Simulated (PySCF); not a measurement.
# One shape, several levels: C2H3N (isocyanomethane)

We compute a comparison of 6 runs (B2PLYP/def2-SVPD, BHLYP/def2-SVPD, M06-2X/def2-SVPD, M06-L/def2-SVPD, wB97M-V/def2-SVPD, SCS-MP2/def2-SVPD) of C2H3N (isocyanomethane). The job is set up through a Python script.

Program for the calculation: PySCF 2.14.0.

2 further runs of the same task are left out: 1 that didn't finish, 1 set aside as unsound or not needed.

### Step 1. Starting point

C2H3N has 6 atoms, charge 0, and is taken as a singlet. SMILES: `[C-]#[N+]C`. The coordinates come from a PBE0-D4/def2-TZVP relaxation.

Bond lengths: C1–N2 1.164 Å, N2–C3 1.409 Å, C3–H4 1.091 Å, C3–H5 1.091 Å, C3–H6 1.091 Å. Angles: C1–N2–C3 180.0°, N2–C3–H4 109.9°, N2–C3–H5 109.9°, N2–C3–H6 109.9°, H4–C3–H5 109.1°, H4–C3–H6 109.1°, H5–C3–H6 109.1°.

### Step 2. A single-point energy at B2PLYP/def2-SVPD (run 1)

input.xyz reads:

```xyz
6
C2H3N
C      0.799440    -1.723200     0.884040
N      0.355210    -0.765800     0.392860
C     -0.182520     0.393390    -0.201820
H     -1.130780     0.156250    -0.686030
H      0.510850     0.783150    -0.948300
H     -0.352210     1.156210     0.559240
```

job.py reads:

```python
from pyscf import gto, dft, mp

mol = gto.M(
    atom='input.xyz',
    basis='def2-svpd',
    verbose=3,
    max_memory=1860,
    charge=0,
    spin=0,
)

mf = dft.RKS(mol, xc='0.53*HF + 0.47*B88, 0.73*LYP')
mf.conv_tol = 1e-10
mf.grids.level = 5
mf.kernel()
if not mf.converged:
    mf = mf.newton().run(mf.mo_coeff, mf.mo_occ)

pt = mp.MP2(mf, frozen=3).run()
etot = mf.e_tot + 0.27 * pt.e_corr
print('PT2 part  %.8f' % (0.27 * pt.e_corr))
print(f'total energy: {etot:.8f} hartree')
```

Started as:

```sh
$ OMP_NUM_THREADS=1 python job.py
```

Output:

```text
converged SCF energy = -132.34586459747
E(RMP2) = -132.878944272818  E_corr = -0.533079675348397
E(SCS-RMP2) = -132.871765854767  E_corr = -0.525901257296778
PT2 part  -0.14393151
total energy: -132.48979611 hartree
```

It took 9.6 s on 1 thread of Arm Neoverse V2, shared host; peak memory 0.4 GiB.

### Step 3. The energy at BHLYP/def2-SVPD (run 2)

run.py reads:

```python
from pyscf import gto, dft

mol = gto.Mole()
mol.atom = '''
C    0.799440  -1.723200   0.884040
N    0.355210  -0.765800   0.392860
C   -0.182520   0.393390  -0.201820
H   -1.130780   0.156250  -0.686030
H    0.510850   0.783150  -0.948300
H   -0.352210   1.156210   0.559240
'''
mol.verbose = 3
mol.spin = 0
mol.basis = 'def2-svpd'
mol.max_memory = 1860
mol.build()

mf = dft.RKS(mol)
mf.xc = 'bhandhlyp'
mf.grids.level = 5
mf.conv_tol = 1e-10
mf.kernel()
if not mf.converged:
    mf = mf.newton().run(mf.mo_coeff, mf.mo_occ)

energy = mf.e_tot
print('E(%s) = %.9f' % ('BHLYP', energy))
```

Started as:

```sh
$ OMP_NUM_THREADS=1 python run.py
```

Output:

```text
converged SCF energy = -132.54227003248
E(BHLYP) = -132.542270032
```

It took 9.3 s on 1 thread of Arm Neoverse V2, shared host; peak memory 0.4 GiB.

Runs 3 to 5 aren't shown in full; the table further down has their settings and results.

### Step 4. The energy at SCS-MP2/def2-SVPD (run 6)

run.py reads:

```python
# isocyanomethane
from pyscf import gto, mp

mol = gto.M(
    atom='''
C      1.510723    -3.256376     1.670593
N      0.671250    -1.447152     0.742398
C     -0.344913     0.743399    -0.381385
H     -2.136865     0.295270    -1.296409
H      0.965367     1.479939    -1.792027
H     -0.665580     2.184920     1.056810
''',
    basis='def2-svpd',
    max_memory=1860,
    unit='bohr',
    verbose=4,
    charge=0,
)

calc0 = mol.RHF()
calc0.conv_tol = 1e-10
calc0.kernel()
if not calc0.converged:
    calc0 = calc0.newton().run(calc0.mo_coeff, calc0.mo_occ)

pt = mp.MP2(calc0, frozen=3).run()
e_final = calc0.e_tot + 1.2 * pt.e_corr_os + pt.e_corr_ss / 3
print('E = %.10f Eh' % e_final)
```

Started as:

```sh
$ OMP_NUM_THREADS=1 python run.py
```

Output:

```text
PySCF version 2.14.0

[INPUT] num. atoms = 6
[INPUT] num. electrons = 22
[INPUT] charge = 0
[INPUT] spin (= nelec alpha-beta = 2S) = 0
[INPUT] symmetry False subgroup None
[INPUT] Mole.unit = bohr
[INPUT] Symbol           X                Y                Z      unit          X                Y                Z       unit  Magmom
[INPUT]  1 C      0.799440183613  -1.723199969387   0.884039744322 AA    1.510723000000  -3.256376000000   1.670593000000 Bohr   0.0
[INPUT]  2 N      0.355210202830  -0.765799859137   0.392860103033 AA    0.671250000000  -1.447152000000   0.742398000000 Bohr   0.0
[INPUT]  3 C     -0.182520099350   0.393389809421  -0.201820250587 AA   -0.344913000000   0.743399000000  -0.381385000000 Bohr   0.0
[INPUT]  4 H     -1.130780260813   0.156250155068  -0.686030098832 AA   -2.136865000000   0.295270000000  -1.296409000000 Bohr   0.0
[INPUT]  5 H      0.510850216574   0.783149992352  -0.948299849753 AA    0.965367000000   1.479939000000  -1.792027000000 Bohr   0.0
[INPUT]  6 H     -0.352209768044   1.156209871683   0.559239768272 AA   -0.665580000000   2.184920000000   1.056810000000 Bohr   0.0

nuclear repulsion = 60.3515984300003
number of shells = 36
number of NR pGTOs = 120
number of NR cGTOs = 84
basis = def2-svpd
ecp = {}

******** <class 'pyscf.scf.hf.RHF'> ********
method = RHF
initial guess = minao
damping factor = 0
level_shift factor = 0
DIIS = <class 'pyscf.scf.diis.CDIIS'>
diis_start_cycle = 1
diis_space = 8
diis_damp = 0
SCF conv_tol = 1e-10
SCF conv_tol_grad = None
SCF max_cycles = 50
direct_scf = True
direct_scf_tol = 1e-13
Set gradient conv threshold to 1e-05
Initial guess from minao.
init E= -132.133206525206
  HOMO = -0.334030986032862  LUMO = 0.0804666781038508  gap/eV = 11.27906
cycle= 1 E= -131.762217316331  delta_E= 0.371  |g|= 0.317  |ddm|= 2.68
  HOMO = -0.45999220099373  LUMO = 0.0787035091620014  gap/eV = 14.65866
cycle= 2 E= -131.793928334835  delta_E= -0.0317  |g|= 0.147  |ddm|= 0.437
  HOMO = -0.472176610742321  LUMO = 0.0888730776056228  gap/eV = 15.26694
cycle= 3 E= -131.798587920962  delta_E= -0.00466  |g|= 0.0613  |ddm|= 0.204
  HOMO = -0.463996325559909  LUMO = 0.0885738810751198  gap/eV = 15.03620
cycle= 4 E= -131.799680042329  delta_E= -0.00109  |g|= 0.0166  |ddm|= 0.0916
  HOMO = -0.46711310588683  LUMO = 0.0885546590511588  gap/eV = 15.12049
cycle= 5 E= -131.799753233204  delta_E= -7.32e-05  |g|= 0.0029  |ddm|= 0.0258
  HOMO = -0.46758989742817  LUMO = 0.0884975433100372  gap/eV = 15.13191
cycle= 6 E= -131.799757579418  delta_E= -4.35e-06  |g|= 0.000895  |ddm|= 0.00897
  HOMO = -0.467321441602926  LUMO = 0.0884687655073417  gap/eV = 15.12382
cycle= 7 E= -131.799757899434  delta_E= -3.2e-07  |g|= 0.000239  |ddm|= 0.00187
  HOMO = -0.467398467112202  LUMO = 0.0884772248266348  gap/eV = 15.12615
cycle= 8 E= -131.799757920702  delta_E= -2.13e-08  |g|= 2.16e-05  |ddm|= 0.00046
  HOMO = -0.467394407429743  LUMO = 0.0884766954557694  gap/eV = 15.12602
cycle= 9 E= -131.799757920961  delta_E= -2.59e-10  |g|= 2.85e-06  |ddm|= 6.9e-05
  HOMO = -0.467394842572077  LUMO = 0.0884768953326329  gap/eV = 15.12604
cycle= 10 E= -131.799757920966  delta_E= -4.69e-12  |g|= 4.54e-07  |ddm|= 8.75e-06
  HOMO = -0.467394676943445  LUMO = 0.0884768759051573  gap/eV = 15.12604
Extra cycle  E= -131.799757920965  delta_E= 6.82e-13  |g|= 1.56e-07  |ddm|= 8.28e-07
converged SCF energy = -131.799757920965

******** <class 'pyscf.mp.mp2.RMP2'> ********
nocc = 8, nmo = 81
frozen orbitals 3
E(RMP2) = -132.228997117498  E_corr = -0.429239196533049
E(SCS-RMP2) = -132.224094307818  E_corr = -0.424336386853009
E_corr(same-spin) = -0.104712287292288
E_corr(oppo-spin) = -0.324526909240761
E = -132.2240943078 Eh
```

It took 1.3 s on 1 thread of Arm Neoverse V2, shared host; peak memory 0.18 GiB.

### Step 5. The series

| run | level | frozen core orbitals | nlc grid | energy (Eh) | dipole moment (D) of the reference | HOMO energy (eV) | LUMO energy (eV) | wall time |
| --- | --- | --- | --- | --- | --- | --- | --- | --- |
| 1 | B2PLYP/def2-SVPD | 3 | – | -132.489796 | 3.79 | -10.16 | 1.12 | 9.6 s |
| 2 | BHLYP/def2-SVPD | – | – | -132.542270 | 3.80 | -10.17 | 0.92 | 9.3 s |
| 3 | M06-2X/def2-SVPD | – | – | -132.563576 | 3.88 | -10.01 | 0.75 | 20 s |
| 4 | M06-L/def2-SVPD | – | – | -132.601765 | 3.95 | -7.34 | -0.09 | 20 s |
| 5 | wB97M-V/def2-SVPD | – | 1 | -132.568014 | 3.83 | -11.10 | 1.46 | 42 s |
| 6 | SCS-MP2/def2-SVPD | 3 | – | -132.224094 | 3.64 | -12.72 | 2.41 | 1.3 s |

### Step 6. Outcome

| quantity | value |
| --- | --- |
| run 6: total energy | -132.22409 Eh |
| run 6: dipole moment (Hartree–Fock density) | 3.64 D |
| run 6: HOMO energy (Hartree–Fock orbitals) | -12.72 eV |
| run 6: LUMO energy (Hartree–Fock orbitals) | 2.41 eV |
| run 6: HOMO–LUMO gap (Hartree–Fock orbitals) | 15.13 eV |
| run 6: correlation energy (3 core orbitals frozen) | -424.3 mEh |

Over runs 1, 2, 3, 4, 5 the dipole moment (its size) runs from 3.79 D (B2PLYP/def2-SVPD) to 3.95 D (M06-L/def2-SVPD). A double hybrid's value is that of its SCF part. Over runs 1, 2, 3, 4, 5 the HOMO–LUMO gap runs from 7.25 eV (M06-L/def2-SVPD) to 12.56 eV (wB97M-V/def2-SVPD). Totals of different functionals can't be ranked against each other. All runs together took 1.7 min, the longest 42 s.
